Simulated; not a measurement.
# SiGeO, quintet: the ladder up to UCCSDT(Q)

Geometry: that of the SiGeO, triplet, kept fixed. The triplet lies 3.7 eV lower here.

```json
{"atom": "O", "x (Å)": "0.0000", "y (Å)": "-1.0210", "z (Å)": "-0.8567"}
{"atom": "Ge", "x (Å)": "0.0000", "y (Å)": "0.0729", "z (Å)": "0.8117"}
{"atom": "Si", "x (Å)": "0.0000", "y (Å)": "0.3932", "z (Å)": "-1.6113"}
```

Basis cc-pVDZ. Correlated methods freeze the noble-gas cores and the filled d shells of p-block atoms, which leaves 14 electrons in 39 orbitals. R marks a restricted (for open shells ROHF) determinant, U an unrestricted one. Active spaces: valence = (12e, 11o, short of the full valence) chosen from the atoms' valence shells. No spin–orbit coupling is included, and no scalar relativity.

Full CI isn't at hand for all of this; UCCSDT(Q) serves as the reference, and is uncertain by the last step of the cluster series or more. The frozen core follows each run's orbitals, which can shift R against U totals by a few meV for light atoms and by up to 0.1 eV past Ca.

```
UHF ⟨S²⟩                          : 6.043
T1 diagnostic (RCCSD)             : 0.0443
largest doubles amplitude (RCCSD) : 0.077
T1 diagnostic (UCCSD)             : 0.0423
```

**Question.** From what is known of these methods and the diagnostics, rank them by the size of their error in total energy against UCCSDT(Q) in cc-pVDZ, smallest first (an estimate: the text doesn't fix the numbers).
A. UCCSD(T)
B. UCCSDT
C. UHF
D. UMP2
E. UCCSD

**Answer.** B (1.78 mEh), A (3.72 mEh), E (17.09 mEh), D (37.51 mEh), C (330.73 mEh).

All errors are against UCCSDT(Q) in cc-pVDZ. Within each family the higher level lies nearer, as is usual though not guaranteed.

Natural occupations of CASSCF (valence space) about the gap: 1.966 1.939 1.026 1.011 1.001 0.983 0.057 0.032 0.024; effectively unpaired electrons, Σ n²(2−n)², 4.04.

Cost: 115 timed runs behind this (inputs of 3 atoms) took 1.8 s to 2.6 min of wall time each (median 12 s), on one thread of Arm Neoverse V1. For example: CCSD(T)/cc-pVDZ (13 runs), 4.2 to 62 s each; CCSDT(Q)/cc-pVDZ (14 runs), 15 s to 2.6 min each. Launch command: `dft run in.yaml --threads 1 --pin off --events-out ev --progress --plain --max-ram 2393MiB`. This isn't a like-for-like benchmark. The hosts were shared, so the times are rough. The program was a development build.
